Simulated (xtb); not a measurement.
The xtb input:
```
$ xtb mol.xyz --gfn 1 --chrg 0 --uhf 5 --json

# file mol.xyz
8

C      1.19309028    -0.36928823    -0.01550432
C     -0.00932706     0.48045677    -0.15550838
O     -1.20582994    -0.08620026     0.22487613
H     -1.93007401     0.51802160     0.03896304
H     -0.03898534     1.28106100    -0.87783908
H      2.07699739     0.24879310     0.13478836
H      1.06534748    -1.03511733     0.83459159
H      1.37077470    -0.99016743    -0.90343665
```

This is the CH3CHOH radical, whose ground state is a doublet. The run instead sets five unpaired electrons (a sextet), a highly excited state, at a geometry not relaxed for it.

What does this run give for the total energy, partial charges in atom order, dipole moment?


```yaml
total_energy: -10.758622 Ha
partial_charges_in_atom_order: C1 0.21, C2 0.28, O3 -0.33, H4 0.10, H5 -0.12, H6 -0.05, H7 -0.03, H8 -0.06
dipole_moment: 0.97 D
```
